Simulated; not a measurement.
Results of PBEsol+SOC (plane waves, PAW) for chalcopyrite CdSnP2.

Settings: plane-wave cutoff 520 eV, 8×8×8 k mesh, Fermi–Dirac smearing 0.01 eV, PAW data made under PBE.

Results at a series of volumes:

| V (Å³/atom) | E − E_lowest (meV/atom) | P (GPa) |
|---|---|---|
| 24.027 | 8.68 | 2.904 |
| 24.527 | 2.06 | 1.361 |
| 25.028 | 0.00 | -0.016 |
| 25.528 | 2.01 | -1.245 |
| 26.029 | 7.64 | -2.342 |

Fit the third-order Birch–Murnaghan equation and give B0 and B′.

V0 = 25.022 Å³/atom, B0 = 65.1 GPa, B′ = 4.7 (fit to the energies at full precision).

Shape and atoms are relaxed at each volume.

Note: the relaxation could not lower the start's symmetry, so the cell can be a saddle point above a distorted one; the bulk modulus comes from volumes at which shape and atoms were relaxed.

Computing time: roughly 2.9 core-hours.
